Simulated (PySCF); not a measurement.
Predicted microwave data (PBE0-D3(BJ)/def2-SVP geometry optimisation, gas phase (PySCF 2.14.0)) for one isomer of C3H6S:

```
Rotational constants : A = 16041, B = 3741, C = 3512 MHz
Dipole components    : |μa| = 1.48 D, |μb| = 0.00 D, |μc| = 0.43 D
Inertial defect      : -22.71 u·Å²
κ                    : -0.96
```

Task: Which structure is it? (One computed conformer of each.)
A. `[SH:1][CH:2]1[CH2:3][CH2:4]1` with H–S1–C2–C3 -36°
B. thioacetone (`CC(C)=S`)
C. `[CH2:1]=[CH:2][S:3][CH3:4]` with C1–C2–S3–C4 -179°
D. `C1CSC1` (thietane)
E. `C[C@H]1CS1`

Result: A. It is SC1CC1, a near-prolate asymmetric top, point group Cs. The candidates at the same level (rigid rotor, commonest isotopes):

```tsv
SMILES	A (MHz)	B (MHz)	C (MHz)	μa (D)	μb (D)	μc (D)	Δ (u·Å²)	point group	rotor
SC1CC1	16041	3741	3512	1.48	0.00	0.43	-22.71	Cs	near-prolate asymmetric top
C[C@H]1CS1	11720	4866	3952	1.60	1.17	0.24	-19.09	C1	asymmetric top
C=CSC	18583	3468	2979	0.85	1.40	0.00	-3.28	Cs	near-prolate asymmetric top
C1CSC1	10177	6675	4458	1.85	0.00	0.19	-12.02	Cs	asymmetric top
CC(C)=S	8763	4941	3289	2.79	0.00	0.02	-6.28	near C2v	asymmetric top
```

`C1CSC1` has B 78 % too high; `C=CSC` has A 16 % too high; `C[C@H]1CS1` has B 30 % too high; `CC(C)=S` has A 45 % too low. In the right answer the mirror of this Cs structure is the ac plane, so μb vanishes by symmetry (the 0.01 D computed is a residue). No structure here is proved a minimum.

Time and hardware: 5 timed runs behind this (PBE0-D3(BJ)/def2-SVP geometry optimisation; inputs of 10 atoms) took 9.2 to 28 s of wall time each (median 13 s), on one thread of Arm Neoverse N1 or Arm Neoverse V2 (where recorded). Some hosts were shared with other jobs, which can slow a run.
